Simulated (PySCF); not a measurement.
dihydrogen (H$_{2}$), singlet, at the geometry of the source list. Base run: PySCF with B3LYP/pcseg-1.

The PySCF input:
```python
from pyscf import gto, scf, dft

mol = gto.M(
    atom='''
H     0.000000    0.000000    0.368583
H     0.000000    0.000000   -0.368583
''',
    basis='pcseg-1',
    charge=0,
    spin=0,
    verbose=4,
)

mf = dft.RKS(mol)
mf.xc = 'b3lyp'
mf.kernel()
mo_i, mo_e, stable_i, stable_e = mf.stability(internal=True, external=True, return_status=True, nroots=6, tol=1e-6)
print('internally stable:', stable_i, ' externally stable:', stable_e)
if not stable_e:
    umf = mf.to_uhf() if not hasattr(mf, 'xc') else mf.to_uks()
    umf.scf_summary = {}
    umf.kernel(umf.make_rdm1(mo_e, umf.mo_occ))
```

The bond that is stretched is that between atoms 2 and 1. A test that says stable can miss a lower solution.

Each row names what was changed in the base input (with any setting that the change needs).

```json
[
 {"change": "base", "ΔE vs base (mEh)": "0.000", "<S^2>": "0.000", "E after following the instability (Eh)": "-", "<S^2> there": "-", "HOMO-LUMO gap (eV)": "13.49", "stability test says": "stable"},
 {"change": "bond × 1.25", "ΔE vs base (mEh)": "12.967", "<S^2>": "0.000", "E after following the instability (Eh)": "-", "<S^2> there": "-", "HOMO-LUMO gap (eV)": "11.49", "stability test says": "stable"},
 {"change": "bond × 1.5", "ΔE vs base (mEh)": "42.802", "<S^2>": "0.000", "E after following the instability (Eh)": "-", "<S^2> there": "-", "HOMO-LUMO gap (eV)": "9.64", "stability test says": "stable"},
 {"change": "bond × 1.8", "ΔE vs base (mEh)": "82.280", "<S^2>": "0.000", "E after following the instability (Eh)": "-", "<S^2> there": "-", "HOMO-LUMO gap (eV)": "7.71", "stability test says": "stable"},
 {"change": "bond × 2.2", "ΔE vs base (mEh)": "129.5", "<S^2>": "0.000", "E after following the instability (Eh)": "-1.04638", "<S^2> there": "0.00", "HOMO-LUMO gap (eV)": "5.67", "stability test says": "external instability"},
 {"change": "bond × 3.0", "ΔE vs base (mEh)": "195.5", "<S^2>": "0.000", "E after following the instability (Eh)": "-0.98035", "<S^2> there": "0.00", "HOMO-LUMO gap (eV)": "3.15", "stability test says": "external instability"}
]
```

Where a bond breaks into two radicals, a solution with restricted orbitals usually stops being the lowest and lies too high; an unrestricted one lies lower at the price of spin contamination, which <S^2> shows.
